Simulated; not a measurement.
in.yaml

```yaml
crystal:
  periodic: [false, false, false]
  atoms:
    - {symbol: Si, position_ang: [0.000000, 0.000000, 0.000000]}
    - {symbol: C, position_ang: [0.000000, 0.000000, 1.665900]}
basis:
  gaussian: {orbitals: aug-cc-pVTZ}
magnetization: {spin_polarized: false}
correlation: {method: ccsd_t, electrons: outside_noble_gas}
output: {forces: true}
```

```sh
$ dft run in.yaml --threads 1 --pin off --events-out ev --progress --plain --max-ram 4096MiB --backend cpu
```

Question: Roughly how long does this take on 1 thread of AMD EPYC 7R13, shared host, and how much host memory?

Answer: 23 s wall and 0.39 GiB.

```
567 factors; integrals over basis functions are off by at most 1.3e-3 eV
mean field evaluation 1: about -8883.1098 eV, gradient 2.5e1 eV
mean field evaluation 2: about -8883.1165 eV, gradient 2.5e1 eV
mean field evaluation 4: about -8885.2851 eV, gradient 2.5e0 eV
mean field evaluation 8: about -8885.4437 eV, gradient 2.5e-1 eV
mean field evaluation 16: about -8885.5376 eV, gradient 1.5e0 eV
mean field evaluation 32: about -8886.1921 eV, gradient 3.2e-5 eV
mean field evaluation 64: about -8885.3721 eV, gradient 2.3e0 eV
mean field evaluation 96: about -8877.1041 eV, gradient 6.3e-5 eV
mean field evaluation 128: about -8885.4444 eV, gradient 2.0e-6 eV
mean field evaluation 160: about -8872.5379 eV, gradient 1.7e1 eV
mean field evaluation 192: about -8886.1917 eV, gradient 1.7e-1 eV
mean field evaluation 224: about -8867.3625 eV, gradient 1.4e-2 eV
mean field evaluation 256: about -8866.8250 eV, gradient 1.2e1 eV
mean field evaluation 288: about -8886.1921 eV, gradient 2.5e-4 eV
mean field evaluation 320: about -8873.9438 eV, gradient 2.7e1 eV
mean field -8886.19207995 eV, -326.5615356607 hartree, gradient 1.7e-6 eV, S^2 0.000000; 12 other end points of the search recorded, 0 dependent functions left out; unrestricted orbitals would lower it
mean field evaluation 352: about -8887.6874 eV, gradient 3.1e-2 eV
determinant -8886.19207995 eV, -326.5615356607 hartree, with singles and doubles -8892.73518587 eV, -326.8019903681 hartree
determinant -8885.44442674 eV, -326.5340599121 hartree, with singles and doubles -8893.25185581 eV, -326.8209776384 hartree
determinant -8877.10413800 eV, -326.2275599541 hartree, with singles and doubles -8883.89882760 eV, -326.4772601915 hartree
determinant -8886.19207995 eV, -326.5615356607 hartree, with singles and doubles -8892.62646899 eV, -326.7979950967 hartree
determinant -8885.44442674 eV, -326.5340599121 hartree, with singles and doubles -8893.14912361 eV, -326.8172022997 hartree
mean field evaluation 384: about -8885.4444 eV, gradient 1.0e-3 eV
mean field evaluation 416: about -8887.4629 eV, gradient 2.9e0 eV
mean field evaluation 448: about -8887.1604 eV, gradient 1.2e-1 eV
mean field evaluation 480: about -8887.6833 eV, gradient 4.3e-2 eV
mean field evaluation 512: about -8887.6029 eV, gradient 7.5e-1 eV
mean field evaluation 544: about -8887.6854 eV, gradient 2.0e-1 eV
mean field evaluation 576: about -8887.6212 eV, gradient 7.0e-1 eV
mean field evaluation 608: about -8885.1426 eV, gradient 2.4e0 eV
mean field evaluation 640: about -8887.4882 eV, gradient 8.5e-1 eV
unrestricted determinant -8887.68754027 eV, -326.6164928139 hartree, S^2 1.4070
6 core orbitals not correlated: weight in the atoms' cores, before any rotation towards them, 1.000 or more for the frozen orbitals, at most 0.000 for the correlated occupied ones
reference -8885.44442674 eV, -326.5340599121 hartree; 4, 4 occupied and 86, 86 virtual orbitals, 567 factors
second order -7.14422605 eV of doubles, -0.00000000 eV of singles
cycle   1  -7.70469161 eV  change    5.3e-6 eV  update   2.0e-6
cycle   2  -7.70469345 eV  change   -1.8e-6 eV  update   1.3e-6
cycle   3  -7.70469093 eV  change    2.5e-6 eV  update   8.1e-7
perturbative correction -0.73954701 eV, -0.0271778515 hartree
the calculation of the forces begins
Total energy: -8893.88866468 eV, -326.8443799329 hartree
Atom 0 at     0.000000     0.000000     0.000000 Å, force     0.000000     0.000000    -0.105422 eV/Å
Atom 1 at     0.000000     0.000000     1.665900 Å, force    -0.000000    -0.000000     0.105422 eV/Å
Dipole moment:    -0.000000     0.000000    -0.452659 e Å
```

Forces (eV/Å):
```
Si   0.000  0.000 -0.105
C    0.000  0.000  0.105
```
